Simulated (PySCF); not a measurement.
# C₅H₅N: a tour of settings

Which settings matter for C₅H₅N (`CC#CCC#N`), and how do bad ones show?

Programs: PySCF 2.14.0, with density-fitted response routines of our own. Each step states its level of theory. These are calculated values for one molecule, in the gas phase or a continuum, unless marked as measured. Atoms count from 0, in the outputs and in this text.

## (1) The starting structure

11 atoms, charge 0, multiplicity 1; geometry from: GFN2-xTB.

Bonds of the start (Å): C0–C1 1.45, C1–C2 1.20, C2–C3 1.46, C3–C4 1.45, C4–N5 1.14, C0–H6 1.09, C0–H7 1.09, C0–H8 1.09, C3–H9 1.10, C3–H10 1.10.

## (2) Indirect couplings: B3LYP/def2-TZVPP in tetrahydrofuran

The job: settings as JSON, then the geometry in Å.

```
{"job": {"kind": "j", "xc": "B3LYP", "basis": "def2-TZVPP", "solvent": "tetrahydrofuran", "scf": {"guess": "vsap"}}, "charge": 0, "multiplicity": 1}
C      2.317633    -0.115198     0.179801
C      0.879900    -0.194092     0.055348
C     -0.310951    -0.278989    -0.041903
C     -1.759576    -0.340295    -0.169074
C     -2.267843     0.943206    -0.596999
N     -2.659252     1.961812    -0.935086
H      2.633521    -0.528676     1.137332
H      2.793587    -0.676327    -0.623979
H      2.634276     0.925753     0.121274
H     -2.212739    -0.596364     0.795106
H     -2.043131    -1.098159    -0.907862
```

With the program's defaults for keys left out, this is: B3LYP/def2-TZVPP indirect spin-spin coupling, non-relativistic, IEF-PCM tetrahydrofuran.

Launch:

```
> OMP_NUM_THREADS=1 python probes_run.py task.json out
```

This one command runs all jobs of the session in turn.

Standard output:

```text
final grid: 93896 points
cycle   1  E = -247.3754363898  dE =  1.481e-01  |g| = 1.849e+00  |ddm| = 3.242e+00
cycle   2  E = -246.1898773885  dE =  1.186e+00  |g| = 3.027e+00  |ddm| = 3.761e+00
cycle   3  E = -248.1675778146  dE = -1.978e+00  |g| = 8.460e-01  |ddm| = 2.887e+00
cycle   4  E = -248.3094101711  dE = -1.418e-01  |g| = 2.282e-01  |ddm| = 7.716e-01
cycle   5  E = -248.3170838609  dE = -7.674e-03  |g| = 1.222e-01  |ddm| = 1.955e-01
cycle   6  E = -248.3205584914  dE = -3.475e-03  |g| = 2.165e-02  |ddm| = 8.714e-02
cycle   7  E = -248.3206551952  dE = -9.670e-05  |g| = 6.658e-03  |ddm| = 1.840e-02
cycle   8  E = -248.3206650489  dE = -9.854e-06  |g| = 1.109e-03  |ddm| = 5.282e-03
cycle   9  E = -248.3206653171  dE = -2.683e-07  |g| = 2.630e-04  |ddm| = 1.177e-03
cycle  10  E = -248.3206653336  dE = -1.650e-08  |g| = 3.980e-05  |ddm| = 3.750e-04
cycle  11  E = -248.3206653340  dE = -4.122e-10  |g| = 6.834e-06  |ddm| = 8.092e-05
converged SCF energy = -248.3206653340

Indirect spin-spin couplings (Hz)
  i      j    bonds     total        FC       PSO       DSO        SD
  0 C    1 C    1     69.627    71.178    -1.725     0.174         -
  0 C    2 C    2     13.864    14.140    -0.134    -0.142         -
  0 C    3 C    3      1.145     1.189     0.023    -0.067         -
  0 C    4 C    4     -1.221    -1.215     0.023    -0.028         -
  0 C    6 H    1    129.357   127.456     1.362     0.538         -
  0 C    7 H    1    129.286   127.387     1.361     0.538         -
  0 C    8 H    1    128.628   126.724     1.364     0.540         -
  0 C    9 H    4     -1.517    -1.467     0.186    -0.236         -
  0 C   10 H    4     -1.511    -1.461     0.187    -0.237         -
  1 C    2 C    1    201.242   193.288     7.819     0.134         -
  1 C    3 C    2     15.326    15.562    -0.111    -0.126         -
  1 C    4 C    3      2.361     2.356     0.039    -0.034         -
  1 C    6 H    2    -10.057    -9.904     0.046    -0.199         -
  1 C    7 H    2    -10.054    -9.895     0.039    -0.198         -
  1 C    8 H    2    -10.023    -9.873     0.039    -0.189         -
  1 C    9 H    3      3.177     2.882     0.697    -0.402         -
  1 C   10 H    3      3.188     2.890     0.702    -0.404         -
  2 C    3 C    1     76.694    77.646    -1.176     0.225         -
  2 C    4 C    2     -7.430    -7.373    -0.119     0.062         -
  2 C    5 N    3     -0.750    -0.736    -0.038     0.027    -0.004
  2 C    6 H    3      3.813     3.557     0.666    -0.410         -
  2 C    7 H    3      3.898     3.639     0.670    -0.411         -
  2 C    8 H    3      4.373     4.106     0.682    -0.415         -
  2 C    9 H    2    -12.037   -12.013     0.096    -0.119         -
  2 C   10 H    2    -12.020   -11.995     0.096    -0.120         -
  3 C    4 C    1     65.558    66.993    -1.676     0.241         -
  3 C    5 N    2      2.638     2.364     0.337     0.072    -0.135
  3 C    6 H    4     -1.726    -1.679     0.168    -0.214         -
  3 C    7 H    4     -1.770    -1.725     0.170    -0.216         -
  3 C    8 H    4     -1.447    -1.396     0.170    -0.222         -
  3 C    9 H    1    136.846   135.152     0.911     0.783         -
  3 C   10 H    1    136.984   135.291     0.909     0.783         -
  4 C    5 N    1    -19.832   -13.033    -0.942     0.004    -5.862
  4 C    6 H    5      2.348     2.369     0.123    -0.144         -
  4 C    7 H    5      0.924     0.943     0.105    -0.123         -
  4 C    8 H    5      4.642     4.656     0.028    -0.041         -
  4 C    9 H    2    -10.311   -10.299     0.052    -0.064         -
  4 C   10 H    2    -10.267   -10.255     0.053    -0.065         -
  5 N    9 H    3     -1.178    -1.034    -0.380     0.218     0.018
  5 N   10 H    3     -1.179    -1.035    -0.380     0.218     0.018
  6 H    7 H    2    -14.375   -14.161     2.772    -2.986         -
  6 H    8 H    2    -14.683   -14.469     2.765    -2.978         -
  6 H    9 H    5      5.492     5.593     0.410    -0.510         -
  6 H   10 H    5      0.936     1.095     0.731    -0.890         -
  7 H    8 H    2    -14.603   -14.390     2.764    -2.977         -
  7 H    9 H    5      2.615     2.792     0.810    -0.987         -
  7 H   10 H    5      5.438     5.539     0.414    -0.515         -
  8 H    9 H    5      0.983     1.146     0.737    -0.900         -
  8 H   10 H    5      2.698     2.879     0.818    -0.999         -
  9 H   10 H    2    -18.123   -17.966     2.373    -2.530         -
```

Wall time 27 s (1 thread of Arm Neoverse V2, shared host); peak memory 0.96 GiB.

This basis has no tight s functions, so the Fermi-contact terms are rough.

A choice of the couplings up to four bonds, sorted by the number of bonds, with means over like pairs; isotopes 13C, 1H, 15N:

```
  pair  bonds  J (Hz)  Fermi contact (Hz)
 C1–C2      1   201.2               193.3
 C3–H9      1   136.9               135.2
 C0–H6      1   129.1               127.2
 C2–C3      1    76.7                77.6
 C0–C1      1    69.6                71.2
 C3–C4      1    65.6                67.0
 C4–N5      1   -19.8               -13.0
H9–H10      2   -18.1               -18.0
 C1–C3      2    15.3                15.6
 H6–H7      2   -14.6               -14.3
 C0–C2      2    13.9                14.1
 C2–H9      2   -12.0               -12.0
 C4–H9      2   -10.3               -10.3
 C1–H6      2   -10.0                -9.9
 C2–C4      2    -7.4                -7.4
 C3–N5      2     2.6                 2.4
 C2–H6      3     4.0                 3.8
 C1–H9      3     3.2                 2.9
 C1–C4      3     2.4                 2.4
 N5–H9      3    -1.2                -1.0
 C0–C3      3     1.1                 1.2
 C3–H6      4    -1.6                -1.6
 C0–H9      4    -1.5                -1.5
 C0–C4      4    -1.2                -1.2
```

The spin-dipole term was solved for some atoms only; pairs without it lack that part.

Quadrupole couplings from the field gradients of the same density:

```
atom  isotope  eQq/h (MHz)     η
  N5      14N       -4.462  0.01
```

## (3) Ultraviolet spectrum: revPBE/cc-pVDZ

Same as in step 2 but for these lines:

```diff
@@ -1,2 +1,2 @@
-{"job": {"kind": "j", "xc": "B3LYP", "basis": "def2-TZVPP", "solvent": "tetrahydrofuran", "scf": {"guess": "vsap"}}, "charge": 0, "multiplicity": 1}
+{"job": {"kind": "uv", "xc": "revPBE", "basis": "cc-pVDZ", "nstates": 3, "ntriplets": 2, "tda": false}, "charge": 0, "multiplicity": 1}
 C      2.317633    -0.115198     0.179801
```

Method: TDDFT revPBE/cc-pVDZ, vertical, gas phase, core orbitals frozen in the response.

Standard output:

```text
coarse grid: 9592 points
cycle   1  E = -248.0543613593  dE =  7.454e-01  |g| = 5.559e-01  |ddm| = 7.290e+00
cycle   2  E = -247.7448058263  dE =  3.096e-01  |g| = 1.263e+00  |ddm| = 2.750e+00
cycle   3  E = -248.0999321153  dE = -3.551e-01  |g| = 3.958e-01  |ddm| = 1.887e+00
cycle   4  E = -248.1376824781  dE = -3.775e-02  |g| = 7.041e-02  |ddm| = 6.097e-01
cycle   5  E = -248.1380242268  dE = -3.417e-04  |g| = 6.053e-02  |ddm| = 1.612e-01
cycle   6  E = -248.1389238989  dE = -8.997e-04  |g| = 1.029e-02  |ddm| = 8.779e-02
cycle   7  E = -248.1389522693  dE = -2.837e-05  |g| = 1.781e-03  |ddm| = 1.990e-02
cycle   8  E = -248.1389531461  dE = -8.768e-07  |g| = 2.860e-04  |ddm| = 4.277e-03
final grid: 93896 points
cycle   9  E = -248.1537990616  dE = -2.726e-05  |g| = 1.039e-02  |ddm| = 1.006e-01
cycle  10  E = -248.1537833983  dE =  1.566e-05  |g| = 1.299e-02  |ddm| = 5.058e-02
cycle  11  E = -248.1538279556  dE = -4.456e-05  |g| = 1.881e-03  |ddm| = 2.654e-02
cycle  12  E = -248.1538287703  dE = -8.147e-07  |g| = 7.052e-04  |ddm| = 3.279e-03
cycle  13  E = -248.1538288906  dE = -1.204e-07  |g| = 1.251e-04  |ddm| = 1.072e-03
cycle  14  E = -248.1538288913  dE = -6.266e-10  |g| = 1.201e-04  |ddm| = 2.632e-04
cycle  15  E = -248.1538288945  dE = -3.236e-09  |g| = 1.413e-05  |ddm| = 1.405e-04
cycle  16  E = -248.1538288946  dE = -5.195e-11  |g| = 3.335e-06  |ddm| = 3.193e-05
converged SCF energy = -248.1538288946

Static polarisability (au): isotropic 53.718, principal 34.136 46.531 80.486

Singlet excitations
state   eV       nm        f      main configurations
  1   6.2282    199.1   0.00056   H->L 0.97
  2   6.4463    192.3   0.01328   H-1->L 0.58, H->L+1 0.40
  3   6.5135    190.3   0.00028   H-1->L+1 0.97

Triplet excitations (Tamm-Dancoff, eV): 5.3932 5.7651
```

Run time: 12 s. Hardware: 1 thread of Arm Neoverse V2, shared host.

The orbitals next to the gap, with their largest atomic shares:

```
orbital     eV                      atoms
 HOMO−3  -8.00   N5 52 %, C4 38 %, C3 5 %
 HOMO−2  -7.95   N5 50 %, C4 38 %, C3 4 %
 HOMO−1  -6.43   C2 42 %, C1 39 %, C0 5 %
   HOMO  -6.38   C2 41 %, C1 39 %, C0 5 %
   LUMO  -0.21  C4 22 %, N5 21 %, C1 19 %
 LUMO+1   0.02  C4 21 %, N5 18 %, C1 13 %
 LUMO+2   0.62  C4 22 %, C2 22 %, C1 21 %
```

With each of the 3 states as a Gaussian band of 0.4 eV half-width at 1/e, the curve within the window shown has maxima at 193 nm (ε 560) L/(mol cm). Beyond the last state computed it falls off for lack of states. The curve at chosen wavelengths:

nm, ε (L/mol/cm) and a bar:
```
      182        241 ############
      184        327 #################
      185        371 ###################
      187        453 ########################
      188        488 ##########################
      190        541 #############################
      191        557 ##############################
      193        565 ##############################
      194        557 ##############################
      196        522 ############################
      197        496 ##########################
      199        432 #######################
      200        397 #####################
      202        324 #################
      203        288 ###############
      205        222 ###########
      206        192 ##########
      208        140 #######
      209        118 ######
      211         82 ####
      212         68 ###
      214         45 ##
      215         37 #
      217         23 #
      218         19 
      220         12
```

Leading natural transition orbitals of singlet state 2: the hole lies on C1, C2 about 40 % each; the particle on N5 25 %; C4 23 %; C1, C2 about 13 % each.

Leading natural transition orbitals of singlet state 1: the hole lies on C1, C2 about 40 % each; the particle on N5 22 %; C1, C4 about 19 % each; C2 15 %.

Further results of this job:

```
           property  computed
  dipole moment (D)      3.78
polarisability (Å³)      7.96
 HOMO–LUMO gap (eV)      6.17
      −ε(HOMO) (eV)      6.38
```

The fields below are evaluated on a grid from the run's orbitals.

Frontier orbitals at revPBE/cc-pVDZ, with the share of their density that lies nearest to each atom:

```
orbital  energy (eV)                                   lies on
   HOMO        -6.38                    C1, C2 about 40 % each
   LUMO        -0.21  N5 22 %; C1, C4 about 19 % each; C2 15 %
```

ELF in a plane through or near 7 of the atoms.

Values, 10 rows by 14 columns:
```
0.00 0.00 0.00 0.00 0.00 0.00 0.00 0.00 0.00 0.00 0.00 0.00 0.00 0.00
0.00 0.00 0.00 0.00 0.00 0.00 0.00 0.00 0.00 0.02 0.29 0.28 0.00 0.00
0.00 0.00 0.00 0.12 0.18 0.00 0.00 0.00 0.01 0.48 0.90 0.94 0.44 0.00
0.00 0.00 0.13 0.99 0.99 0.10 0.18 0.13 0.05 0.75 0.53 0.77 0.44 0.00
0.00 0.00 0.05 0.72 0.71 0.63 0.74 0.74 0.13 0.51 0.39 0.65 0.15 0.00
0.00 0.00 0.07 0.68 0.22 0.80 0.20 0.45 0.91 0.32 0.64 0.17 0.01 0.00
0.00 0.00 0.04 0.38 0.18 0.40 0.80 0.71 0.58 0.67 0.37 0.01 0.00 0.00
0.00 0.00 0.00 0.01 0.00 0.04 0.30 0.22 0.03 0.12 0.06 0.00 0.00 0.00
0.00 0.00 0.00 0.00 0.00 0.00 0.00 0.00 0.00 0.00 0.00 0.00 0.00 0.00
0.00 0.00 0.00 0.00 0.00 0.00 0.00 0.00 0.00 0.00 0.00 0.00 0.00 0.00
```
The map spans 11.1 Å across and 8.7 Å up, centred on the molecule. Atoms in the plane (x, y in Å): C0 (-2.3, 0.1), C1 (-0.9, -0.1), C2 (0.3, -0.3), C3 (1.7, -0.5), C4 (2.4, 0.7), N5 (2.9, 1.7), H8 (-2.5, 1.2).

log10 of the density (e/Å³) in the same plane.

Ten even steps from '0' (-4.0) to '9' (1.6):
```
0000000000000000000000000000
0000000000000000000111100000
0000000000000000012333321000
0000001111000000123455442200
0000122322110001234566653210
0001234544322222346688764310
0011345665444433456789754310
0012356776555554457787654310
0012356777666665567887643210
0022456897777777667776543200
0022456777798798777765432100
0012356666677777789764321000
0012345555566666677764320000
0001233434445555556654210000
0000122222333444444443210000
0000000001112222222221100000
0000000000000000111110000000
0000000000000000000000000000
0000000000000000000000000000
0000000000000000000000000000
```
The map spans 11.1 Å across and 8.7 Å up, centred on the molecule. Atoms in the plane (x, y in Å): C0 (-2.3, 0.1), C1 (-0.9, -0.1), C2 (0.3, -0.3), C3 (1.7, -0.5), C4 (2.4, 0.7), N5 (2.9, 1.7), H8 (-2.5, 1.2).

On the surface of density 0.002 e/bohr³ the electrostatic potential runs from -1.72 V near N5 to 1.32 V near H9.

## (4) Shielding tensors: wB97X-D/pcSseg-1

Same as in step 3 but for these lines:

```diff
@@ -1,2 +1,2 @@
-{"job": {"kind": "uv", "xc": "revPBE", "basis": "cc-pVDZ", "nstates": 3, "ntriplets": 2, "tda": false}, "charge": 0, "multiplicity": 1}
+{"job": {"kind": "nmr", "xc": "wB97X-D", "basis": "pcSseg-1", "pop": false, "gauge": [0, 0, 0], "scf": {"max_cycle": 3}}, "charge": 0, "multiplicity": 1}
 C      2.317633    -0.115198     0.179801
```


Standard output:

```text
final grid: 93896 points
cycle   1  E = -248.0050681808  dE =  1.006e+00  |g| = 5.626e-01  |ddm| = 3.533e+00
cycle   2  E = -247.9246869729  dE =  8.038e-02  |g| = 8.807e-01  |ddm| = 1.112e+00
cycle   3  E = -248.0863776417  dE = -1.617e-01  |g| = 6.748e-02  |ddm| = 5.685e-01
SCF not converged, last energy = -248.0863776417
```

Run time: 1.9 s. Hardware: 1 thread of Arm Neoverse V2, shared host.

Diagnosis: The cap of 3 cycles ended the SCF at a gradient of 6.7e-02. Cure: raise the cap. Numbers printed on the way are no properties of the molecule.

[end of part 1 of 2]
